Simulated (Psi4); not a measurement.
# SiH4O2 (SMILES [H][Si]([H])(O)O) at TPSSh/aug-cc-pVDZ, part 2 of 2

Psi4 1.11. Earlier steps stand in the parts before.

**3. The triplet**

job.in reads:

```
memory 1.6 GB

molecule system {
  0 3
  Si
  O 1 1.633853
  H 2 0.950825 1 120.48613
  O 1 1.617015 2 105.49765 3 179.03303
  H 4 0.953578 1 119.40987 2 20.80835
  H 1 1.455856 4 106.20457 5 139.53799
  H 1 1.461658 6 113.15581 4 -121.66999
  symmetry c1
}

set globals {
  basis aug-cc-pVDZ
  reference uks
  puream true
  e_convergence 1e-09
  d_convergence 1e-08
  scf_type pk
  dft_radial_points 99
  dft_spherical_points 590
  maxiter 200
}

energy_value, wavefunction = gradient("tpssh", return_wfn=True)
oeprop(wavefunction, "MAYER_INDICES", "DIPOLE", "LOWDIN_CHARGES")
```

Started as:

```bash
$ psi4 -i job.in -o job.out -n 1
```

job.out:

```text
Psi4 1.11 release

gradient() will perform analytic gradient computation.

   => Loading Basis Set <=

    Name: AUG-CC-PVDZ
    Role: ORBITAL
    Keyword: BASIS

         ---------------------------------------------------------
                                   SCF
                              UKS Reference
                        1 Threads,   1525 MiB Core
         ---------------------------------------------------------

  ==> Geometry <==

    Molecular point group: c1
    Full point group: C1

    Geometry (in Angstrom), charge = 0, multiplicity = 3:

       Center              X                  Y                   Z               Mass
    ------------   -----------------  -----------------  -----------------  -----------------
         SI           0.002491679676    -0.391921109533    -0.320625876159    27.976926534650
         O            0.002491679676    -0.391921109533     1.313227123841    15.994914619570
         H            0.002491679676    -1.211296453642     1.795608949877     1.007825032230
         O           -0.023804899465     1.166079603848    -0.752690428346    15.994914619570
         H            0.260133453817     1.829680563309    -0.129534123539     1.007825032230
         H           -1.213614120395    -0.983595167335    -0.859629758421     1.007825032230
         H            1.220076956443    -1.041631285473    -0.802089156215     1.007825032230

  Running in c1 symmetry.

  Rotational constants: A =      0.73661  B =      0.26826  C =      0.21175 [cm^-1]
  Rotational constants: A =  22083.11454  B =   8042.10615  C =   6348.24984 [MHz]
  Nuclear repulsion =  122.218778450867049

  Charge       = 0
  Multiplicity = 3
  Electrons    = 34
  Nalpha       = 18
  Nbeta        = 16

  ==> Algorithm <==

  SCF Algorithm Type is PK.
  DIIS enabled.
  MOM disabled.
  Fractional occupation disabled.
  Guess Type is SAD.
  Energy threshold   = 1.00e-09
  Density threshold  = 1.00e-08
  Integral threshold = 1.00e-12

  ==> Primary Basis <==

  Basis Set: AUG-CC-PVDZ
    Blend: AUG-CC-PVDZ
    Number of shells: 49
    Number of basis functions: 109
    Number of Cartesian functions: 115
    Spherical Harmonics?: true
    Max angular momentum: 2

  ==> DFT Potential <==

   => LibXC <=

    Version 7.1.2

   => Composite Functional: TPSSH <=

    TPSSh Hyb-GGA Exchange-Correlation Functional

    Deriv               =              1
    GGA                 =           TRUE
    Meta                =           TRUE

    Exchange Hybrid     =           TRUE
    MP2 Hybrid          =          FALSE

   => Exchange Functionals <=

    0.9000   Tao, Perdew, Staroverov & Scuseria

   => Exact (HF) Exchange <=

    0.1000               HF

   => Correlation Functionals <=

    1.0000   Tao, Perdew, Staroverov & Scuseria

   => LibXC Density Thresholds  <==

    XC_HYB_MGGA_XC_TPSSH:  1.00E-15

   => Molecular Quadrature <=

    Radial Scheme          =       TREUTLER
    Pruning Scheme         =           NONE
    Nuclear Scheme         =       TREUTLER

    Blocking Scheme        =         OCTREE
    BS radius alpha        =              1
    Pruning alpha          =              1
    Radial Points          =             99
    Spherical Points       =            590
    Total Points           =         393931
    Total Blocks           =           2815
    Max Points             =            256
    Max Functions          =            109
    Weights Tolerance      =       1.00E-15

  ==> Integral Setup <==

  Using in-core PK algorithm.
   Calculation information:
      Number of atoms:                   7
      Number of AO shells:              49
      Number of primitives:            131
      Number of atomic orbitals:       115
      Number of basis functions:       109

      Integral cutoff                 1.00e-12
      Number of threads:                 1

  Performing in-core PK
  Using 35946020 doubles for integral storage.
  We computed 750423 shell quartets total.
  Whereas there are 750925 unique shell quartets.

  ==> DiskJK: Disk-Based J/K Matrices <==

    J tasked:                  Yes
    K tasked:                  Yes
    wK tasked:                  No
    Memory [MiB]:             1076
    Schwarz Cutoff:          1E-12

  Cached 2.2% of DFT collocation blocks in 0.060 [GiB].

  Minimum eigenvalue in the overlap matrix is 4.4883534091E-04.
  Reciprocal condition number of the overlap matrix is 4.9936477444E-05.
    Using symmetric orthogonalization.

  ==> Pre-Iterations <==

  SCF Guess: Superposition of Atomic Densities via on-the-fly atomic UHF (no occupation information).

   -------------------------
    Irrep   Nso     Nmo
   -------------------------
     A        109     109
   -------------------------
    Total     109     109
   -------------------------

  ==> Iterations <==

                        Total Energy        Delta E     RMS |[F,P]|

   @UKS iter SAD:  -441.94260460459952   -4.41943e+02   0.00000e+00
   @UKS iter   1:  -441.82723621638524    1.15368e-01   8.94242e-03 DIIS/ADIIS
   @UKS iter   2:  -440.29069578549951    1.53654e+00   1.85188e-02 DIIS/ADIIS
   @UKS iter   3:  -442.19369144750385   -1.90300e+00   1.19277e-03 DIIS/ADIIS
   @UKS iter   4:  -442.18427222870332    9.41922e-03   1.83229e-03 DIIS/ADIIS
   @UKS iter   5:  -442.19729549303349   -1.30233e-02   1.56651e-03 DIIS/ADIIS
   @UKS iter   6:  -442.21086126528405   -1.35658e-02   2.11541e-04 DIIS/ADIIS
   @UKS iter   7:  -442.21102121040116   -1.59945e-04   2.19114e-04 DIIS/ADIIS
   @UKS iter   8:  -442.21135850874390   -3.37298e-04   8.08604e-05 DIIS
   @UKS iter   9:  -442.21140915276214   -5.06440e-05   7.01778e-05 DIIS
   @UKS iter  10:  -442.21146026432132   -5.11116e-05   3.88116e-05 DIIS
   @UKS iter  11:  -442.21148084165230   -2.05773e-05   1.75764e-05 DIIS
   @UKS iter  12:  -442.21148733000018   -6.48835e-06   4.21860e-06 DIIS
   @UKS iter  13:  -442.21148777728109   -4.47281e-07   9.69066e-07 DIIS
   @UKS iter  14:  -442.21148790032379   -1.23043e-07   5.91779e-07 DIIS
   @UKS iter  15:  -442.21148792228229   -2.19585e-08   4.10468e-07 DIIS
   @UKS iter  16:  -442.21148792361186   -1.32957e-09   6.29168e-08 DIIS
   @UKS iter  17:  -442.21148792369388   -8.20251e-11   2.32723e-08 DIIS
   @UKS iter  18:  -442.21148792371184   -1.79625e-11   1.50857e-08 DIIS
   @UKS iter  19:  -442.21148792371309   -1.25056e-12   6.21366e-09 DIIS
  Energy and wave function converged.
[... 8 lines left out ...]
   @Spin Contamination Metric:   6.759771821E-03
   @S^2 Expected:                2.000000000E+00
   @S^2 Observed:                2.006759772E+00
   @S   Expected:                1.000000000E+00
   @S   Observed:                1.000000000E+00
[... 39 lines left out ...]
    Final Occupation by Irrep:
[... 6 lines left out ...]
  @UKS Final Energy:  -442.21148792371309
[... 3 lines left out ...]
    Nuclear Repulsion Energy =            122.2187784508670489
    One-Electron Energy =                -851.8610395604832775
    Two-Electron Energy =                 323.1833202834413328
    DFT Exchange-Correlation Energy =     -35.7525470975381836
    Empirical Dispersion Energy =           0.0000000000000000
    VV10 Nonlocal Energy =                  0.0000000000000000
    Total Energy =                       -442.2114879237130936
[... 23 lines left out ...]
 Dipole X            :         -0.0318107            0.2522137            0.2204030
 Dipole Y            :          2.2943791           -1.3236963            0.9706828
 Dipole Z            :         -0.2082107           -0.0002131           -0.2084239
[... 48 lines left out ...]
  ==> DFT Potential <==

   => LibXC <=

    Version 7.1.2

   => Composite Functional: TPSSH <=

    TPSSh Hyb-GGA Exchange-Correlation Functional

    Deriv               =              1
    GGA                 =           TRUE
    Meta                =           TRUE

    Exchange Hybrid     =           TRUE
    MP2 Hybrid          =          FALSE

   => Exchange Functionals <=

    0.9000   Tao, Perdew, Staroverov & Scuseria

   => Exact (HF) Exchange <=

    0.1000               HF

   => Correlation Functionals <=

    1.0000   Tao, Perdew, Staroverov & Scuseria

   => LibXC Density Thresholds  <==

    XC_HYB_MGGA_XC_TPSSH:  1.00E-15

   => Molecular Quadrature <=

    Radial Scheme          =       TREUTLER
    Pruning Scheme         =           NONE
    Nuclear Scheme         =       TREUTLER

    Blocking Scheme        =         OCTREE
    BS radius alpha        =              1
    Pruning alpha          =              1
    Radial Points          =             99
    Spherical Points       =            590
    Total Points           =         393931
    Total Blocks           =           2815
    Max Points             =            256
    Max Functions          =            109
    Weights Tolerance      =       1.00E-15

  -Total Gradient:
     Atom            X                  Y                   Z
    ------   -----------------  -----------------  -----------------
       1        0.008070251071     0.039597307618     0.016511501539
       2       -0.001421155398    -0.045415073761    -0.035976714345
       3       -0.000819149769     0.034056697662    -0.010762624388
       4       -0.000353369276    -0.032607488298     0.022341656164
       5       -0.003481814911    -0.021165665889    -0.015447688152
       6        0.015502585913     0.013112229597     0.011642264486
       7       -0.017504533785     0.012428182975     0.011693421438

	total time  =         31 seconds =       0.52 minutes

Properties will be evaluated at   0.000000,   0.000000,   0.000000 [a0]
OEProp: No title given, name of density matrix used for the following properties is 'SCF alpha density'

 Multipole Moments:

 ------------------------------------------------------------------------------------
     Multipole            Electronic (a.u.)      Nuclear  (a.u.)        Total (a.u.)
 ------------------------------------------------------------------------------------

 L = 1.  Multiply by 2.5417464519 to convert [e a0] to [Debye]
 Dipole X            :         -0.0318107            0.2522137            0.2204030
 Dipole Y            :          2.2943791           -1.3236963            0.9706828
 Dipole Z            :         -0.2082107           -0.0002131           -0.2084239
 Magnitude           :                                                    1.0169774

 ------------------------------------------------------------------------------------
  Lowdin Charges: (a.u.)
   Center  Symbol    Alpha    Beta     Spin     Total
       1    SI     7.04978  6.38993  0.65985  0.56029
       2     O     4.23320  3.80325  0.42996 -0.03645
       3     H     0.70539  0.52846  0.17694 -0.23385
       4     O     4.12631  3.92561  0.20070 -0.05192
       5     H     0.57482  0.54233  0.03249 -0.11715
       6     H     0.64915  0.41595  0.23319 -0.06510
       7     H     0.66135  0.39447  0.26687 -0.05582

  Total alpha = 18.00000, Total beta = 16.00000, Total charge =  0.00000

  Mayer Bond Indices:

  Total Bond Index:
  Irrep: 1 Size: 7 x 7

                 1                   2                   3                   4                   5

    1     0.00000000000000     0.85379849486014     0.28340899411926     0.64292655298796     0.04410017397785
    2     0.85379849486014     0.00000000000000     1.02616638693623     0.06074803879530     0.00698860144405
    3     0.28340899411926     1.02616638693623     0.00000000000000     0.00875052677661     0.00219698391516
    4     0.64292655298796     0.06074803879530     0.00875052677661     0.00000000000000     0.98390166183457
    5     0.04410017397785     0.00698860144405     0.00219698391516     0.98390166183457     0.00000000000000
    6     0.81286174592338     0.11615428033506     0.00466560356316     0.04138090622133     0.00786446773369
    7     0.78527005319676     0.11405519306099     0.00697960400847     0.05848018237903     0.01397527614757

                 6                   7

    1     0.81286174592338     0.78527005319676
    2     0.11615428033506     0.11405519306099
    3     0.00466560356316     0.00697960400847
    4     0.04138090622133     0.05848018237903
    5     0.00786446773369     0.01397527614757
    6     0.00000000000000    -0.00278001265418
    7    -0.00278001265418     0.00000000000000

  Alpha Contribution:
  Irrep: 1 Size: 7 x 7

                 1                   2                   3                   4                   5

    1     0.00000000000000     0.37001097427606     0.26559198918501     0.26733227000406     0.02508207255002
    2     0.37001097427606     0.00000000000000     0.52284039548589    -0.02518984172202     0.00526358021950
    3     0.26559198918501     0.52284039548589     0.00000000000000     0.00251320012767     0.00518788231791
    4     0.26733227000406    -0.02518984172202     0.00251320012767     0.00000000000000     0.49376403259098
    5     0.02508207255002     0.00526358021950     0.00518788231791     0.49376403259098     0.00000000000000
    6     0.53252348308335     0.02727233267148     0.00355685198010     0.00197287113190     0.00438665557313
    7     0.54117554091370     0.02978752353937     0.00648926423474     0.01163821608010     0.00693859992474

                 6                   7

    1     0.53252348308335     0.54117554091370
    2     0.02727233267148     0.02978752353937
    3     0.00355685198010     0.00648926423474
    4     0.00197287113190     0.01163821608010
    5     0.00438665557313     0.00693859992474
    6     0.00000000000000     0.01469717244150
    7     0.01469717244150     0.00000000000000

  Beta Contribution:
  Irrep: 1 Size: 7 x 7

                 1                   2                   3                   4                   5

    1     0.00000000000000     0.48378752058408     0.01781700493425     0.37559428298390     0.01901810142783
    2     0.48378752058408     0.00000000000000     0.50332599145035     0.08593788051732     0.00172502122455
    3     0.01781700493425     0.50332599145035     0.00000000000000     0.00623732664894    -0.00299089840275
    4     0.37559428298390     0.08593788051732     0.00623732664894     0.00000000000000     0.49013762924358
    5     0.01901810142783     0.00172502122455    -0.00299089840275     0.49013762924358     0.00000000000000
    6     0.28033826284002     0.08888194766358     0.00110875158306     0.03940803508943     0.00347781216056
    7     0.24409451228307     0.08426766952162     0.00049033977372     0.04684196629893     0.00703667622283

                 6                   7

    1     0.28033826284002     0.24409451228307
    2     0.08888194766358     0.08426766952162
    3     0.00110875158306     0.00049033977372
    4     0.03940803508943     0.04684196629893
    5     0.00347781216056     0.00703667622283
    6     0.00000000000000    -0.01747718509568
    7    -0.01747718509568     0.00000000000000

  Atomic Valences:

 #  #
 Irrep: 1
      1:    3.422366015065345
      2:    2.177910995431763
      3:    1.332168099318888
      4:    1.796187868994792
      5:    1.059027165052887
      6:    0.980146991122432
      7:    0.975980296138640

    Psi4 run time: 0:04:26.85
```

Run time: 4.5 min. Hardware: 1 thread of Intel Xeon Platinum 8375C at 2.90GHz (Ice Lake), shared host; peak memory 0.65 GiB.

**4. Outcome**

The summary covers parts 1 to 2.

At TPSSh/aug-cc-pVDZ:

| quantity | value |
| --- | --- |
| singlet: total energy | -442.45474 Eh |
| singlet: dipole moment | 1.60 D |
| singlet: HOMO energy | -7.69 eV |
| singlet: LUMO energy | -0.48 eV |
| singlet: HOMO–LUMO gap | 7.21 eV |
| singlet: largest force on an atom | 2.069 eV/Å |
| triplet: total energy | -442.21149 Eh |
| triplet: dipole moment | 2.58 D |
| triplet: HOMO energy (highest over α and β) | -2.05 eV |
| triplet: ⟨S²⟩ | 2.007 |
| triplet: largest force on an atom | 2.980 eV/Å |
| vertical energy of the triplet above the singlet | 6.619 eV |

What this shows: At this shape the triplet lies 6.62 eV (153 kcal/mol) above the singlet. The largest force (singlet) is 2.07 eV/Å: the shape isn't a stationary point for this species at this level.
